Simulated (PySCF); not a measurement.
Compound: C6H9 (doublet state).
Cartesian coordinates in Å at the GFN2-xTB level; atoms count from 1:
```xyz
15
C6H9 angstrom
C     -1.6649   -1.2904    0.2599
C     -1.0411   -0.1741   -0.2467
C     -1.5148    1.0986   -0.0235
C      0.2375   -0.3379   -1.0402
C      1.4135   -0.1995   -0.1212
C      2.3397    0.7336   -0.2275
H     -2.5568   -1.2058    0.8546
H     -1.2837   -2.2793    0.0808
H     -2.4066    1.2669    0.5530
H     -1.0080    1.9609   -0.4162
H      0.2910    0.4160   -1.8268
H      0.2559   -1.3282   -1.5020
H      1.4530   -0.9241    0.6820
H      2.3174    1.4682   -1.0164
H      3.1635    0.8030    0.4626
```

The hyperfine couplings belong to this conformer and change with its torsions.

As a line formula: `[CH2]C(=C)CC=C` [radical].

Method used: UKS B3LYP, pcH-1 on C H, non-relativistic, mean-field spin-orbit, GIAO (PySCF). One conformer (not necessarily the lowest) at the GFN2-xTB geometry, without solvent, vibrations or thermal averaging. Couplings are sensitive to structure, and on GFN2-xTB geometries they can be far from those on DFT ones. No stability test was run, so a lower SCF solution isn't excluded. ⟨S²⟩ is 0.778 where a pure state has 0.75.

Principal values of hyperfine tensors in MHz (contact and dipolar terms together), for some of the nuclei:

| atom | isotope | A1 | A2 | A3 |
| --- | --- | --- | --- | --- |
| C3 | 13C | 2.78 | 4.53 | 161.31 |
| C2 | 13C | -78.64 | -37.04 | -31.63 |
| H10 | 1H | -69.00 | -43.32 | -16.48 |
| H8 | 1H | -66.69 | -41.75 | -16.05 |
| H9 | 1H | -63.27 | -42.68 | -16.69 |
| H7 | 1H | -60.67 | -41.17 | -16.24 |
| C5 | 13C | -13.49 | -11.36 | -10.85 |
| H11 | 1H | -9.00 | -8.43 | -3.15 |

**Question.** Give the isotropic coupling of each nucleus in MHz and in mT (g = 2.0026), and the anisotropic part.

**Answer.** a_iso = (A1 + A2 + A3)/3, Ti = Ai − a_iso; 1 mT corresponds to 28.029 MHz.

| atom | a_iso (MHz) | a_iso (mT) | T1 | T2 | T3 |
| --- | --- | --- | --- | --- | --- |
| C3 | 56.21 | 2.005 | -53.43 | -51.67 | 105.11 |
| C2 | -49.10 | -1.752 | -29.54 | 12.06 | 17.48 |
| H10 | -42.93 | -1.532 | -26.07 | -0.39 | 26.45 |
| H8 | -41.50 | -1.481 | -25.20 | -0.25 | 25.45 |
| H9 | -40.88 | -1.459 | -22.39 | -1.80 | 24.19 |
| H7 | -39.36 | -1.404 | -21.31 | -1.80 | 23.12 |
| C5 | -11.90 | -0.424 | -1.59 | 0.54 | 1.05 |
| H11 | -6.86 | -0.245 | -2.14 | -1.57 | 3.71 |

**Question.** What spin density at the nucleus of H7 lies behind its contact coupling (g_N = 5.58569)?

**Answer.** a_FC = (2μ0/3) gₑ μB g_N μN ρ(0)/(2S·h) = 800.24 MHz × g_N × ρ(0)/(2S), with ρ in bohr⁻³. With a_FC = -39.36 MHz and 2S = 1, ρ(0) = -0.008806 bohr⁻³. In magnitude that is 2.8 % of the 1/π = 0.318 of a free hydrogen atom.

**Question.** C1 (13C, g_N = 1.40482) isn't in the table. Its spin density at the nucleus is 0.04828 bohr⁻³. What is its contact coupling?

**Answer.** By the same relation, a_FC = 54.3 MHz. Its full tensor has the principal values 2.84, 4.63, 155.35 MHz.

**Question.** Name the largest traceless tensor T of the table and describe it.

**Answer.** C3: -53.4, -51.7, 105.1 MHz, axial, in the ratio −1:−1:+2, the form that spin in one p orbital centred on that nucleus gives.

**Question.** What first-order splitting does H10 cause when the field lies along A1, A2 or A3 of its tensor (g taken as isotropic, no quadrupole term)?

**Answer.** 2 lines (I = 1/2), spaced by |A_i|/(g × 13.996): 2.46, 1.55, 0.59 mT along the axes of A1, A2 and A3.

Run time: the PySCF run behind this (15 atoms in its input) took 32 s of wall time on one thread of Arm Neoverse V2, with a peak memory of 0.86 GiB. The host was shared with other jobs, which can slow a run.
